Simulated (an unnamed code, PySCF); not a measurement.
Molecule: pyridine, C5H5N, charge 0, multiplicity 1. SMILES: c1ccncc1
Structure (B3LYP-D3(BJ)/def2-TZVP (unnamed code) minimum search):
```
C
H 1 1.0825
C 1 1.3880 2 120.72
H 3 1.0819 1 121.26 2 0.00
C 1 1.3880 2 120.72 3 180.00
H 5 1.0819 1 121.26 2 0.00
C 5 1.3902 6 120.25 1 -180.00
N 7 1.3330 5 123.50 6 180.00
C 8 1.3330 7 117.45 5 0.00
H 9 1.0850 8 116.19 7 -180.00
H 7 1.0850 8 116.19 9 -180.00
```

Quantity: atomisation energy, in kcal/mol. Set-up: 6-311+G** with 5d; spin-orbit terms left out; dispersion terms only where a functional's name holds one; LANL2DZ all-electron up to Ne; 6-31G* and kin with 6d, 5d where marked; valence correlation only; UHF or UKS for open shells; non-relativistic; atomisation electronic, to ground-state atoms. First-principles rows: single points at B3LYP-D3(BJ) geometries (unnamed code). The Hartree-Fock reference of c1ccncc1 is unstable towards a lower, spin-broken solution.

```csv
level,program,atomisation energy (kcal/mol)
HF/STO-3G,unnamed code,1000.0
PBE/STO-3G,unnamed code,1449.2
PBE/3-21G,unnamed code,1263.4
PBE/LANL2DZ,unnamed code,1238.4
PBE/def2-SVP,unnamed code,1300.6
PBE/6-311+G**,unnamed code,1276.8
B3LYP/STO-3G,unnamed code,1374.5
B3LYP/6-31G*,unnamed code,1234.6
B3LYP/6-31+G*,unnamed code,1223.4
PBE0/6-31G*,unnamed code,1255.2
M06-2X/6-311+G**,PySCF,1230.3
MP2/LANL2DZ,unnamed code,1049.5
MP2/6-31G*,unnamed code,1172.8
B3PW91/6-31G* (5d),PySCF,1247.1
B3LYP-D3(BJ)/def2-TZVPD,unnamed code + dftd3,1245.4
```

No value to compare with is used here. The 14 habitual levels span 1000.0 (HF/STO-3G) to 1449.2 kcal/mol (PBE/STO-3G); B3LYP-D3(BJ)/def2-TZVPD gives 1245.4.

The levels are drawn from those run, B3LYP/6-31G* more often than the rest, none by its result; runs whose electronic state is in doubt are left out.
